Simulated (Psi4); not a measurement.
# BOF (fluoro(oxo)borane): r2SCAN/cc-pVTZ, part 2 of 2

Psi4 1.11.

## Step 3: The triplet: energy and forces at U-r2SCAN/cc-pVTZ

run.py

```python
import psi4

psi4.set_memory('1600 MB')
psi4.set_num_threads(1)
psi4.core.set_output_file('psi4.out', False)

m = psi4.geometry("""
0 3
O      0.983100    -0.565100     0.479900
B      0.020300    -0.011600     0.009900
F     -1.003400     0.576800    -0.489800
symmetry c1
""")

psi4.set_options({
    'basis': 'cc-pVTZ',
    'reference': 'uks',
    'puream': True,
    'e_convergence': 1e-09,
    'd_convergence': 1e-08,
    'scf_type': 'pk',
    'dft_radial_points': 99,
    'dft_spherical_points': 590,
    'maxiter': 100,
})

E = psi4.gradient('r2scan', molecule=m)
print('gradient / Eh bohr^-1')
print(E.np.round(6))
for k, v in sorted(psi4.core.scalar_variables().items()):
    print(f'{k:45s} {v:18.10f}')
```

Launch:

```
$ python run.py
```

psi4.out:

```text
gradient() will perform analytic gradient computation.

   => Loading Basis Set <=

    Name: CC-PVTZ
    Role: ORBITAL
    Keyword: BASIS

         ---------------------------------------------------------
                                   SCF
                              UKS Reference
                        1 Threads,   1525 MiB Core
         ---------------------------------------------------------

  ==> Geometry <==

    Molecular point group: c1
    Full point group: C1

    Geometry (in Angstrom), charge = 0, multiplicity = 3:

       Center              X                  Y                   Z               Mass
    ------------   -----------------  -----------------  -----------------  -----------------
         O            0.000039578204    -0.000002129616     1.316131406534    15.994914619570
         B            0.000039578204    -0.000002129616     0.110210144594    11.009305360000
         F           -0.000056256230     0.000003027024    -1.171927262547    18.998403162730

  Running in c1 symmetry.

  Rotational constants: A = 933332776.82039  B =      0.31257  C =      0.31257 [cm^-1]
  Rotational constants: A = 27980612729495.05859  B =   9370.53045  C =   9370.53045 [MHz]
  Nuclear repulsion =   51.438950129702292

  Charge       = 0
  Multiplicity = 3
  Electrons    = 22
  Nalpha       = 12
  Nbeta        = 10

  ==> Algorithm <==

  SCF Algorithm Type is PK.
  DIIS enabled.
  MOM disabled.
  Fractional occupation disabled.
  Guess Type is SAD.
  Energy threshold   = 1.00e-09
  Density threshold  = 1.00e-08
  Integral threshold = 1.00e-12

  ==> Primary Basis <==

  Basis Set: CC-PVTZ
    Blend: CC-PVTZ
    Number of shells: 30
    Number of basis functions: 90
    Number of Cartesian functions: 105
    Spherical Harmonics?: true
    Max angular momentum: 3

  ==> DFT Potential <==

   => LibXC <=

    Version 7.1.2

   => Composite Functional: R2SCAN <=

    r2SCAN Meta-GGA XC Functional  (0.1021/acs.jpclett.0c02405)

    Deriv               =              1
    GGA                 =           TRUE
    Meta                =           TRUE

    Exchange Hybrid     =          FALSE
    MP2 Hybrid          =          FALSE

   => Exchange Functionals <=

    1.0000   XC_MGGA_X_R2SCAN

   => Correlation Functionals <=

    1.0000   XC_MGGA_C_R2SCAN

   => LibXC Density Thresholds  <==

    XC_MGGA_C_R2SCAN:  1.00E-15
    XC_MGGA_X_R2SCAN:  1.00E-11

   => Molecular Quadrature <=

    Radial Scheme          =       TREUTLER
    Pruning Scheme         =           NONE
    Nuclear Scheme         =       TREUTLER

    Blocking Scheme        =         OCTREE
    BS radius alpha        =              1
    Pruning alpha          =              1
    Radial Points          =             99
    Spherical Points       =            590
    Total Points           =         169589
    Total Blocks           =           1303
    Max Points             =            256
    Max Functions          =             90
    Weights Tolerance      =       1.00E-15

  ==> Integral Setup <==

  Using in-core PK algorithm.
   Calculation information:
      Number of atoms:                   3
      Number of AO shells:              30
      Number of primitives:             78
      Number of atomic orbitals:       105
      Number of basis functions:        90

      Integral cutoff                 1.00e-12
      Number of threads:                 1

  Performing in-core PK
  Using 16773120 doubles for integral storage.
  We computed 107296 shell quartets total.
  Whereas there are 108345 unique shell quartets.

  ==> DiskJK: Disk-Based J/K Matrices <==

    J tasked:                  Yes
    K tasked:                   No
    wK tasked:                  No
    Memory [MiB]:              500
    Schwarz Cutoff:          1E-12

  Cached 50.0% of DFT collocation blocks in 0.465 [GiB].

  Minimum eigenvalue in the overlap matrix is 1.1065179899E-03.
  Reciprocal condition number of the overlap matrix is 2.6200335456E-04.
    Using symmetric orthogonalization.

  ==> Pre-Iterations <==

  SCF Guess: Superposition of Atomic Densities via on-the-fly atomic UHF (no occupation information).

   -------------------------
    Irrep   Nso     Nmo
   -------------------------
     A         90      90
   -------------------------
    Total      90      90
   -------------------------

  ==> Iterations <==

                        Total Energy        Delta E     RMS |[F,P]|

   @UKS iter SAD:  -199.39771806358303   -1.99398e+02   0.00000e+00
   @UKS iter   1:  -199.56303997124928   -1.65322e-01   6.41878e-03 DIIS/ADIIS
   @UKS iter   2:  -199.15976874577018    4.03271e-01   1.23908e-02 DIIS/ADIIS
   @UKS iter   3:  -199.69271591057341   -5.32947e-01   1.98415e-03 DIIS/ADIIS
   @UKS iter   4:  -199.69741036230130   -4.69445e-03   1.57069e-03 DIIS/ADIIS
   @UKS iter   5:  -199.70348486147680   -6.07450e-03   5.32486e-04 DIIS/ADIIS
   @UKS iter   6:  -199.70439785630930   -9.12995e-04   1.17490e-04 DIIS/ADIIS
   @UKS iter   7:  -199.70444889416621   -5.10379e-05   2.48233e-05 DIIS
   @UKS iter   8:  -199.70445099061141   -2.09645e-06   5.02343e-06 DIIS
   @UKS iter   9:  -199.70445112700520   -1.36394e-07   1.38284e-06 DIIS
   @UKS iter  10:  -199.70445113314372   -6.13852e-09   9.92768e-07 DIIS
   @UKS iter  11:  -199.70445113774736   -4.60363e-09   1.51653e-07 DIIS
   @UKS iter  12:  -199.70445113785902   -1.11669e-10   1.85667e-08 DIIS
   @UKS iter  13:  -199.70445113786081   -1.79057e-12   1.33279e-08 DIIS
   @UKS iter  14:  -199.70445113786153   -7.10543e-13   4.26708e-09 DIIS
  Energy and wave function converged.

  ==> Post-Iterations <==

   Electrons on quadrature grid:
      Nalpha   =   11.9999999655 ; deviation = -3.453e-08
      Nbeta    =    9.9999999640 ; deviation = -3.599e-08
      Ntotal   =   21.9999999295 ; deviation = -7.052e-08

   @Spin Contamination Metric:   4.041204700E-03
   @S^2 Expected:                2.000000000E+00
   @S^2 Observed:                2.004041205E+00
   @S   Expected:                1.000000000E+00
   @S   Observed:                1.000000000E+00

    Orbital Energies [Eh]
    ---------------------

    Alpha Occupied:

       1A    -24.578641     2A    -19.121514     3A     -6.793887
       4A     -1.256614     5A     -1.126644     6A     -0.582170
       7A     -0.540220     8A     -0.528044     9A     -0.501253
      10A     -0.475402    11A     -0.434688    12A     -0.094293

    Alpha Virtual:

      13A     -0.063121    14A     -0.042590    15A      0.129324
      16A      0.145736    17A      0.153475    18A      0.224198
      19A      0.321750    20A      0.322059    21A      0.544535
      22A      0.558890    23A      0.585404    24A      0.596322
      25A      0.653010    26A      0.668729    27A      0.791974
      28A      0.851754    29A      0.858078    30A      0.992214
      31A      1.091007    32A      1.168604    33A      1.187177
      34A      1.195742    35A      1.258143    36A      1.259854
      37A      1.613171    38A      1.635850    39A      1.678098
      40A      1.678290    41A      1.685565    42A      1.685585
      43A      1.751439    44A      1.821895    45A      1.822047
      46A      1.843136    47A      1.864970    48A      2.239584
      49A      2.377657    50A      2.378075    51A      2.560974
      52A      2.571094    53A      2.601247    54A      2.996538
      55A      3.039249    56A      3.054148    57A      3.497715
      58A      3.940246    59A      3.990977    60A      4.242390
      61A      5.016940    62A      5.031963    63A      5.065754
      64A      5.066671    65A      5.149046    66A      5.315285
      67A      5.315520    68A      5.742272    69A      5.790607
      70A      5.827104    71A      6.224266    72A      6.224360
      73A      6.769268    74A      6.822804    75A      6.886612
      76A      6.886613    77A      6.897216    78A      6.954660
      79A      7.031213    80A      7.031683    81A      7.182936
      82A      7.190220    83A      7.658700    84A      8.368350
      85A      8.368381    86A      8.964786    87A      8.974262
      88A      8.982231    89A     10.858254    90A     11.972278

    Beta Occupied:

       1A    -24.570687     2A    -19.091352     3A     -6.790042
       4A     -1.241483     5A     -1.041030     6A     -0.566385
       7A     -0.495308     8A     -0.486646     9A     -0.478867
      10A     -0.415854

    Beta Virtual:

      11A     -0.349463    12A     -0.013088    13A      0.016298
      14A      0.029591    15A      0.158377    16A      0.169001
      17A      0.175468    18A      0.264305    19A      0.384761
      20A      0.385220    21A      0.572108    22A      0.606254
      23A      0.616501    24A      0.625606    25A      0.681182
      26A      0.683809    27A      0.818341    28A      0.870324
      29A      0.874415    30A      0.999112    31A      1.122395
      32A      1.178116    33A      1.207867    34A      1.215201
      35A      1.292372    36A      1.310586    37A      1.640366
      38A      1.647612    39A      1.697227    40A      1.699808
      41A      1.713679    42A      1.714239    43A      1.776647
      44A      1.854080    45A      1.858496    46A      1.880177
      47A      1.880939    48A      2.283132    49A      2.396658
      50A      2.398092    51A      2.586520    52A      2.616347
      53A      2.624183    54A      3.007909    55A      3.064926
      56A      3.067342    57A      3.516090    58A      4.010429
      59A      4.039403    60A      4.274693    61A      5.044564
      62A      5.049580    63A      5.128431    64A      5.137467
      65A      5.171653    66A      5.364772    67A      5.364824
      68A      5.789921    69A      5.811171    70A      5.857964
      71A      6.313703    72A      6.325891    73A      6.827373
      74A      6.853761    75A      6.902069    76A      6.902080
      77A      6.915561    78A      6.982666    79A      7.054703
      80A      7.054921    81A      7.210786    82A      7.213523
      83A      7.682856    84A      8.387619    85A      8.387926
      86A      8.996951    87A      9.002465    88A      9.006821
      89A     10.889171    90A     11.992268

    Final Occupation by Irrep:
              A
    DOCC [    10 ]
    SOCC [     2 ]
    NA   [    12 ]
    NB   [    10 ]

  @UKS Final Energy:  -199.70445113786153

   => Energetics <=

    Nuclear Repulsion Energy =             51.4389501297022917
    One-Electron Energy =                -376.1869631675252208
    Two-Electron Energy =                 148.0193707393846410
    DFT Exchange-Correlation Energy =     -22.9758088394232232
    Empirical Dispersion Energy =           0.0000000000000000
    VV10 Nonlocal Energy =                  0.0000000000000000
    Total Energy =                       -199.7044511378615255

  UHF NO Occupations:
  HONO-2 :   10  A 1.9990925
  HONO-1 :   11  A 1.0000000
  HONO-0 :   12  A 1.0000000
  LUNO+0 :   13  A 0.0009075
  LUNO+1 :   14  A 0.0006038
  LUNO+2 :   15  A 0.0001484
  LUNO+3 :   16  A 0.0001366

Computation Completed

Properties will be evaluated at   0.000000,   0.000000,   0.000000 [a0]

Properties computed using the SCF density matrix

 Multipole Moments:

 ------------------------------------------------------------------------------------
     Multipole            Electronic (a.u.)      Nuclear  (a.u.)        Total (a.u.)
 ------------------------------------------------------------------------------------

 L = 1.  Multiply by 2.5417464519 to convert [e a0] to [Debye]
 Dipole X            :         -0.0008705            0.0000155           -0.0008550
 Dipole Y            :         -0.0000140           -0.0000008           -0.0000148
 Dipole Z            :         -0.8504305            1.0067641            0.1563336
 Magnitude           :                                                    0.1563359

 ------------------------------------------------------------------------------------

	total time  =         30 seconds =       0.50 minutes

         ------------------------------------------------------------
                                   SCF GRAD
         ------------------------------------------------------------

  ==> Geometry <==

    Molecular point group: c1
    Full point group: C1

    Geometry (in Angstrom), charge = 0, multiplicity = 3:

       Center              X                  Y                   Z               Mass
    ------------   -----------------  -----------------  -----------------  -----------------
         O            0.000039578204    -0.000002129616     1.316131406534    15.994914619570
         B            0.000039578204    -0.000002129616     0.110210144594    11.009305360000
         F           -0.000056256230     0.000003027024    -1.171927262547    18.998403162730

  Nuclear repulsion =   51.438950129702292

  ==> Basis Set <==

  Basis Set: CC-PVTZ
    Blend: CC-PVTZ
    Number of shells: 30
    Number of basis functions: 90
    Number of Cartesian functions: 105
    Spherical Harmonics?: true
    Max angular momentum: 3

  ==> DirectJKGrad: Integral-Direct SCF Gradients <==

    Gradient:                    1
    J tasked:                  Yes
    K tasked:                   No
    wK tasked:                  No
    Integrals threads:           1
    Schwarz Cutoff:          1E-12

  ==> DFT Potential <==

   => LibXC <=

    Version 7.1.2

   => Composite Functional: R2SCAN <=

    r2SCAN Meta-GGA XC Functional  (0.1021/acs.jpclett.0c02405)

    Deriv               =              1
    GGA                 =           TRUE
    Meta                =           TRUE

    Exchange Hybrid     =          FALSE
    MP2 Hybrid          =          FALSE

   => Exchange Functionals <=

    1.0000   XC_MGGA_X_R2SCAN

   => Correlation Functionals <=

    1.0000   XC_MGGA_C_R2SCAN

   => LibXC Density Thresholds  <==

    XC_MGGA_C_R2SCAN:  1.00E-15
    XC_MGGA_X_R2SCAN:  1.00E-11

   => Molecular Quadrature <=

    Radial Scheme          =       TREUTLER
    Pruning Scheme         =           NONE
    Nuclear Scheme         =       TREUTLER

    Blocking Scheme        =         OCTREE
    BS radius alpha        =              1
    Pruning alpha          =              1
    Radial Points          =             99
    Spherical Points       =            590
    Total Points           =         169589
    Total Blocks           =           1303
    Max Points             =            256
    Max Functions          =             90
    Weights Tolerance      =       1.00E-15

  -Total Gradient:
     Atom            X                  Y                   Z
    ------   -----------------  -----------------  -----------------
       1        0.000074863615     0.000001090246    -0.201956342317
       2       -0.000149223857    -0.000001987712     0.161931603743
       3        0.000073402688     0.000000869534     0.040010145293

	total time  =          8 seconds =       0.13 minutes
```

The script printed:

```text
gradient / Eh bohr^-1
[[ 7.50000e-05  1.00000e-06 -2.01956e-01]
 [-1.49000e-04 -2.00000e-06  1.61932e-01]
 [ 7.30000e-05  1.00000e-06  4.00100e-02]]
CURRENT ENERGY                                   -199.7044511379
CURRENT REFERENCE ENERGY                         -199.7044511379
DD SOLVATION ENERGY                                 0.0000000000
DFT FUNCTIONAL TOTAL ENERGY                      -199.7044511379
DFT TOTAL ENERGY                                 -199.7044511379
DFT VV10 ENERGY                                     0.0000000000
DFT XC ENERGY                                     -22.9758088394
GRID ELECTRONS ALPHA                               11.9999999655
GRID ELECTRONS BETA                                 9.9999999640
GRID ELECTRONS TOTAL                               21.9999999295
NUCLEAR REPULSION ENERGY                           51.4389501297
ONE-ELECTRON ENERGY                              -376.1869631675
PCM POLARIZATION ENERGY                             0.0000000000
PE ENERGY                                           0.0000000000
SCF ITERATION ENERGY                             -199.7044511379
SCF ITERATIONS                                     14.0000000000
SCF TOTAL ENERGY                                 -199.7044511379
TWO-ELECTRON ENERGY                               148.0193707394
XC GRID RADIAL POINTS                              99.0000000000
XC GRID SPHERICAL POINTS                          590.0000000000
XC GRID TOTAL POINTS                           169589.0000000000
```

It took 40 s on 1 thread of Intel Xeon Platinum 8223CL at 3.00GHz (Skylake/Cascade Lake), shared host; peak memory 0.83 GiB.

## Step 4: Outcome

This closing draws on all 2 parts.

Level: r2SCAN/cc-pVTZ.

| quantity | value |
| --- | --- |
| singlet: total energy | -199.98837 Eh |
| singlet: dipole moment | 2.11 D |
| singlet: HOMO energy | -8.93 eV |
| singlet: LUMO energy | -0.44 eV |
| singlet: HOMO–LUMO gap | 8.48 eV |
| triplet: total energy | -199.70445 Eh |
| triplet: dipole moment | 0.40 D |
| triplet: HOMO energy (highest over α and β) | -2.57 eV |
| triplet: ⟨S²⟩ | 2.004 |
| triplet: largest force on an atom | 10.385 eV/Å |
| vertical energy of the triplet above the singlet | 7.726 eV |

**Reading.** At this shape the triplet lies 7.73 eV (745 kJ/mol) above the singlet.
